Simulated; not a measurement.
Basis-set extrapolation for C2H3ClO (`ClC1CO1`) (PBE0-D4/def2-TZVP geometry, frozen core). Multiplicity 1, RHF reference.

```tsv
	def2-TZVPP	def2-QZVPP
HF	-611.863694	-611.883506
MP2 correlation	-0.753788	-0.813165
CCSD(T) correlation	-0.815558	not run
```

Energies in hartree. Use E(X) = E(∞) + A·exp(−7.88·√X) for Hartree–Fock and E(X) = E(∞) + B·X^(−2.97) for correlation, with X = 3 and 4, and add CCSD(T) minus MP2 of the smaller set to the MP2 limit.

Problem. What is the CCSD(T) energy at the basis-set limit?

Solution. HF limit: -611.883506 + (-0.019812) × 0.13774 = -611.88623. MP2 limit: -0.813165 + (-0.059377) × 0.74074 = -0.85715. Higher-order term: -0.815558 − (-0.753788) = -0.06177. Total: -612.80515 hartree, 79.0 kcal/mol below CCSD(T)/def2-TZVPP.

Wall times of runs on this molecule (7 atoms): PBE0-D4/def2-TZVPP single point, 1.5 s; PBE0-D4/def2-TZVP vibrational analysis, 45 s. They ran on 4 threads (processor not recorded). The program was a development build.
